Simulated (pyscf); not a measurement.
:HSi–PH₂ (SMILES [SiH]P) [singlet] → :Si=PH (SMILES [Si]=P) [singlet] + H₂ (SMILES [H][H]), an elimination (singlet surface; H–P, H–Si broken, H–H formed). Optimised with ωB97X-D3(BJ)/def2-SVP in PySCF. Energies in kcal/mol from the reactant's lowest minimum found.

Small-basis levels: PySCF, no dispersion term, spherical d functions. 

Q: Quick SVWN5/6-31G* single points give ΔE‡ = 29.5 kcal/mol and ΔE = +23.1 kcal/mol. What does ωB97M-D3(BJ)/def2-TZVP give, and how far is the quick result from it?

A: ωB97M-D3(BJ)/def2-TZVP gives ΔE‡ = 34.7 kcal/mol and ΔE = +16.8 kcal/mol. SVWN5/6-31G* lies 5.2 kcal/mol under it in the barrier and 6.2 kcal/mol over it in the reaction energy, so on this step it does not hold to within 3.0 kcal/mol. ωB97M-D3(BJ)/def2-TZVP has limits of its own. At the saddle there is also a short H–Si contact that neither side keeps. The same reactants have a lower exit, to H₂Si=PH (barrier +25.2 kcal/mol at ωB97M-D3(BJ)/def2-TZVP, against +34.7 kcal/mol here). :HSi–PH₂ [singlet] lies 11.4 kcal/mol over its isomer H₂Si=PH (electronic energy, ωB97M-D3(BJ)/def2-TZVP). This is the saddle that the search found; another between the same sides may lie lower.
